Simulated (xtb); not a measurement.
# One shape, several levels: C3H5N2 (SMILES C/N=C/C=[N])

Wanted: a comparison of 4 runs (GFN-FF, GFN2-xTB, GFN0-xTB, GFN1-xTB) of C3H5N2. 

Program for the calculation: xtb 6.7.1.

5 further runs of the same task are left out: 1 that didn't finish, 4 set aside as unsound or not needed.

### 1 The system as given

C3H5N2: 10 atoms, total charge 0, spin state doublet. As SMILES, `C/N=C/C=[N]`. The coordinates come from a GFN2-xTB relaxation. This is one conformer, not always the lowest.

Bond lengths: C1–N2 1.431 Å, N2–C3 1.253 Å, C3–C4 1.483 Å, C4–N5 1.222 Å, C1–H6 1.093 Å, C1–H7 1.093 Å, C1–H8 1.089 Å, C3–H9 1.094 Å, C4–H10 1.098 Å. Some angles: C1–N2–C3 122.6°, N2–C3–C4 119.2°, C3–C4–N5 126.9°, N2–C1–H6 111.2°, N2–C1–H7 111.3°, N2–C1–H8 108.0°, N2–C3–H9 126.0°, C4–C3–H9 114.8°, C3–C4–H10 111.0°, N5–C4–H10 122.1°.

### 2 Energy and gradient at GFN-FF (run 1)

coord reads:

```
$coord
     -2.103737608240     -2.371096060352      0.576423159795  c
      0.214389428839     -1.138125353078     -0.071620620123  n
      0.434788186754      1.218344227069     -0.115159910035  c
      2.905926348143      2.348324860550     -0.803795007110  c
      3.416265785360      4.598194990007     -0.922526499520  n
     -2.698604495011     -1.881656994074      2.492510963859  h
     -3.624740371428     -1.831617046294     -0.712275570894  h
     -1.798471250068     -4.402400466234      0.457294824898  h
     -1.054523869325      2.584521728867      0.316869276577  h
      4.308707844975      0.875547908062     -1.217701720186  h
$end
```

Started as:

```bash
$ xtb --gff --uhf 1 --grad -- coord > out.txt
```

Standard output:

```text
* xtb version 6.7.1
[...]
         ::                     SUMMARY                     ::
         :::::::::::::::::::::::::::::::::::::::::::::::::::::
         :: total energy              -1.790774430207 Eh    ::
         :: gradient norm              0.081979972635 Eh/a0 ::
         ::.................................................::
         :: bond energy               -1.838554738632 Eh    ::
         :: angle energy               0.004472158120 Eh    ::
         :: torsion energy             0.000000193885 Eh    ::
         :: repulsion energy           0.089374616416 Eh    ::
         :: electrostat energy        -0.044248551863 Eh    ::
         :: dispersion energy         -0.003751114721 Eh    ::
         :: HB energy                 -0.000000578639 Eh    ::
         :: XB energy                  0.000000000000 Eh    ::
         :: bonded atm energy          0.001933585227 Eh    ::
         :: external energy            0.000000000000 Eh    ::
         :: add. restraining           0.000000000000 Eh    ::
         :: total charge               0.000000000000 e     ::
[...]
molecular dipole:
                 x           y           z       tot (Debye)
 q only:       -1.092      -1.182       0.297       4.161
           -------------------------------------------------
          | TOTAL ENERGY               -1.790774430207 Eh   |
          | GRADIENT NORM               0.081979972635 Eh/α |
           -------------------------------------------------
########################################################################
[WARNING] Runtime exception occurred
-1- gfnff_setup: Could not read topology file.
########################################################################
[...]
```

Standard error:

```text
normal termination of xtb
```

Wall time 0.014 s (1 thread of Arm Neoverse V1, shared host).

### 3 Energy and forces at GFN2-xTB (run 2)

mol.xyz reads:

```xyz
10

C     -1.113250    -1.254730     0.305030
N      0.113450    -0.602270    -0.037900
C      0.230080     0.644720    -0.060940
C      1.537750     1.242680    -0.425350
N      1.807810     2.433260    -0.488180
H     -1.428040    -0.995730     1.318980
H     -1.918130    -0.969250    -0.376920
H     -0.951710    -2.329650     0.241990
H     -0.558030     1.367670     0.167680
H      2.280070     0.463320    -0.644380
```

Started as:

```bash
$ xtb mol.xyz --grad --json --uhf 1 --gfn 2 | tee run.log
```

Standard output:

```text
* xtb version 6.7.1
[...]
          :  # basis functions                  25          :
[...]
          :  # electrons                        27          :
[...]
          :  Hamiltonian                  GFN2-xTB          :
[...]
          :  net charge                          0          :
          :  unpaired electrons                  1          :
[...]
   *** convergence criteria satisfied after 11 iterations ***
[...]
         ::                     SUMMARY                     ::
         :::::::::::::::::::::::::::::::::::::::::::::::::::::
         :: total energy             -14.675968457291 Eh    ::
         :: gradient norm              0.000732801802 Eh/a0 ::
         :: HOMO-LUMO gap              1.816911944916 eV    ::
         ::.................................................::
         :: SCC energy               -14.896534126489 Eh    ::
         :: -> isotropic ES            0.014642406851 Eh    ::
         :: -> anisotropic ES          0.000904965457 Eh    ::
         :: -> anisotropic XC          0.024683173845 Eh    ::
         :: -> dispersion             -0.004565144592 Eh    ::
         :: repulsion energy           0.220565669198 Eh    ::
         :: add. restraining           0.000000000000 Eh    ::
         :: total charge               0.000000000000 e     ::
         :::::::::::::::::::::::::::::::::::::::::::::::::::::
[...]
        14        1.0000           -0.3655442              -9.9470 (HOMO)
        15                         -0.2987739              -8.1301 (LUMO)
[...]
          | TOTAL ENERGY              -14.675968457291 Eh   |
          | GRADIENT NORM               0.000732801802 Eh/α |
          | HOMO-LUMO GAP               1.816911944916 eV   |
           -------------------------------------------------
[...]
```

Standard error:

```text
normal termination of xtb
```

It took 0.022 s on 1 thread of Arm Neoverse V1, shared host.

Run 3 isn't shown in full; the table further down has it.

### 4 Energy and gradient at GFN1-xTB (run 4)

input.xyz reads:

```xyz
10

C     -1.113250    -1.254730     0.305030
N      0.113450    -0.602270    -0.037900
C      0.230080     0.644720    -0.060940
C      1.537750     1.242680    -0.425350
N      1.807810     2.433260    -0.488180
H     -1.428040    -0.995730     1.318980
H     -1.918130    -0.969250    -0.376920
H     -0.951710    -2.329650     0.241990
H     -0.558030     1.367670     0.167680
H      2.280070     0.463320    -0.644380
```

Started as:

```bash
$ xtb input.xyz --json --grad --gfn 1 -c 0 --uhf 1 | tee run.log
```

Standard output:

```text
* xtb version 6.7.1
[...]
          :  # basis functions                  30          :
[...]
          :  # electrons                        27          :
[...]
          :  Hamiltonian                  GFN1-xTB          :
[...]
          :  net charge                          0          :
          :  unpaired electrons                  1          :
[...]
   *** convergence criteria satisfied after 10 iterations ***
[...]
         ::                     SUMMARY                     ::
         :::::::::::::::::::::::::::::::::::::::::::::::::::::
         :: total energy             -15.280015464024 Eh    ::
         :: gradient norm              0.036470207573 Eh/a0 ::
         :: HOMO-LUMO gap              1.826373318711 eV    ::
         ::.................................................::
         :: SCC energy               -15.489287584396 Eh    ::
         :: -> electrostatic           0.028271808086 Eh    ::
         :: repulsion energy           0.212130240786 Eh    ::
         :: dispersion energy         -0.002858120413 Eh    ::
         :: halogen bond corr.         0.000000000000 Eh    ::
         :: add. restraining           0.000000000000 Eh    ::
         :: total charge              -0.000000000000 e     ::
         :::::::::::::::::::::::::::::::::::::::::::::::::::::
[...]
        14        1.0000           -0.3812091             -10.3732 (HOMO)
        15                         -0.3140911              -8.5469 (LUMO)
[...]
          | TOTAL ENERGY              -15.280015464024 Eh   |
          | GRADIENT NORM               0.036470207573 Eh/α |
          | HOMO-LUMO GAP               1.826373318711 eV   |
           -------------------------------------------------
[...]
```

Standard error:

```text
normal termination of xtb
```

Wall time 0.022 s (1 thread of Arm Neoverse V1, shared host).

### 5 All runs side by side

```
run     level  energy (Eh)  dipole moment (D)  dispersion energy (kJ/mol)  largest force (eV/Å)  wall time
  1    GFN-FF    -1.790774               4.16                       -9.85                 2.759    0.014 s
  2  GFN2-xTB   -14.675968               3.58                      -11.99                 0.023    0.022 s
  3  GFN0-xTB   -14.923282               4.80                       -5.80                 0.546    0.022 s
  4  GFN1-xTB   -15.280015               3.54                       -7.50                 0.947    0.022 s
```

### 6 Summary of results

```
                          quantity         value
               run 4: total energy  -15.28002 Eh
              run 4: dipole moment        3.54 D
run 4: HOMO energy (partly filled)     -10.37 eV
                run 4: LUMO energy      -8.55 eV
          run 4: dispersion energy  -7.50 kJ/mol
   run 4: largest force on an atom    0.947 eV/Å
```

In words: The dipole moment (its size) runs from 3.54 D (GFN1-xTB) to 4.80 D (GFN0-xTB). Force-field and semi-empirical energies have zeros of their own, so their totals don't compare. All runs together took 0.08 s, the longest 0.022 s.
